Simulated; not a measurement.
in.yaml

```yaml
crystal:
  periodic: [false, false, false]
  atoms:
    - {symbol: Sb, position_ang: [0.000000, 0.000000, 0.000000]}
    - {symbol: H, position_ang: [0.000000, 0.000000, -2.110900]}
    - {symbol: H, position_ang: [0.000000, 0.000000, 2.110900]}
basis:
  gaussian: {orbitals: def2-TZVPD}
total_charge: -1
magnetization: {spin_polarized: false}
hamiltonian: {pseudopotentials: {relativity: scalar}}
correlation: {method: CCSDT(Q), electrons: valence}
output: {forces: true}
```

```sh
$ dft run in.yaml --threads 1 --pin off --events-out ev --progress --plain --max-ram 2393MiB
```

(1) One thing in this input was set wrong on purpose, beside settings that are merely unusual. What is the gravest fault, and what does the program do?

Answers

(1) A method name that the input doesn't accept. How the run ends: refused.
```
Error: YAML parse error: error: line 12 column 23: unknown variant `CCSDT(Q)`, expected one of mp2, rpa, ccsd, ccsd_t, bccd, bccd_t, ccsdt, ccsdt_q, ccsdt_q_b, ccsdtq, fci, sc_nevpt2, fic_nevpt4_sd, fic_mrcisd_q, fic_mrcisd_q_relaxed
  --> <input>:12:23
   |
10 | magnetization: {spin_polarized: false}
11 | hamiltonian: {pseudopotentials: {relativity: scalar}}
12 | correlation: {method: CCSDT(Q), electrons: valence}
   |                       ^ unknown variant `CCSDT(Q)`, expected one of mp2, rpa, ccsd, ccsd_t, bccd, bccd_t, ccsdt, ccsdt_q, ccsdt_q_b, ccsdtq, fci, sc_nevpt2, fic_nevpt4_sd, fic_mrcisd_q, fic_mrcisd_q_relaxed
13 | output: {forces: true}
   |
```

The CCSD(T)/def2-TZVPD run behind this (3 atoms in its input) lasted 0.03 s of wall time on one thread of Arm Neoverse V1. The host was shared, so the time is rough. The program was a development build.
